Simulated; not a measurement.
The input, for the program:

```yaml
crystal:
  periodic: [false, false, false]
  atoms:
    - {symbol: W, position_ang: [-0.183454, 0.002355, 0.002719]}
    - {symbol: N, position_ang: [1.920513, -0.028993, -0.021847]}
    - {symbol: H, position_ang: [2.333216, -0.926496, -0.061693]}
    - {symbol: H, position_ang: [2.246026, 0.446292, 0.786710]}
    - {symbol: H, position_ang: [2.193047, 0.453652, -0.917387]}
basis:
  gaussian: {orbitals: def2-SVP}
correlation: {active_space: {ras: {orbitals: [7, 0, 49], electrons: 14, max_holes: 2, max_particles: 2}, fixed_orbitals: true}}
scf: {lower_state_search: off}
output: {forces: true}
```

```sh
$ dft run in.yaml --threads 1 --pin off --events-out ev --progress --plain --max-ram 2393MiB
```

Problem. Roughly how long does this take on 1 thread of Arm Neoverse V2, shared host, and how much host memory?

Solution. 10 s wall and 0.48 GiB.

```
these checks for a lower state are left out or cut short: starts, cluster_reference, orbital_swaps, neighbouring_geometries, increment
616 factors; integrals over basis functions are off by at most 1.1e-3 eV
mean field evaluation 1: about -3326.4012 eV, gradient 2.2e1 eV
mean field evaluation 2: about -3326.4038 eV, gradient 2.2e1 eV
mean field evaluation 4: about -3328.3646 eV, gradient 4.5e0 eV
mean field evaluation 8: about -3329.5220 eV, gradient 8.1e-1 eV
mean field evaluation 16: about -3329.5365 eV, gradient 2.9e-6 eV
mean field -3329.53651709 eV, -122.3582101623 hartree, gradient 3.3e-6 eV, S^2 0.000000; 0 other end points of the search recorded, 0 dependent functions left out
reference -3329.53651709 eV, -122.3582101623 hartree; 12, 12 occupied and 49, 49 virtual orbitals, 616 factors
state -3337.43647713 eV, -122.6485283387 hartree
the calculation of the forces begins
Total energy: -3337.43647713 eV, -122.6485283387 hartree
Atom 0 at    -0.183454     0.002355     0.002719 Å, force    -1.020704    -0.093167     0.029571 eV/Å
Atom 1 at     1.920513    -0.028993    -0.021847 Å, force    -0.512513     1.011045    -2.284833 eV/Å
Atom 2 at     2.333216    -0.926496    -0.061693 Å, force     0.671141    -1.539363     0.086232 eV/Å
Atom 3 at     2.246026     0.446292     0.786710 Å, force     0.842375     0.857564     0.889821 eV/Å
Atom 4 at     2.193047     0.453652    -0.917387 Å, force     0.019701    -0.236079     1.279209 eV/Å
Dipole moment:     0.955293    -0.011121    -0.024454 e Å
Checks for a lower state left out: starts, cluster_reference, orbital_swaps, neighbouring_geometries, increment
```

Natural occupations: 1.9838 1.9726 1.9715 1.9694 1.9680 1.9676 1.9520 0.0196 0.0185 0.0175 0.0162 0.0161 0.0154 0.0130 0.0101 0.0099 0.0081 0.0081 0.0072 0.0059 0.0053 0.0051 0.0047 0.0047.

Forces (eV/Å):
```
W   -1.021 -0.093  0.030
N   -0.513  1.011 -2.285
H    0.671 -1.539  0.086
H    0.842  0.858  0.890
H    0.020 -0.236  1.279
```
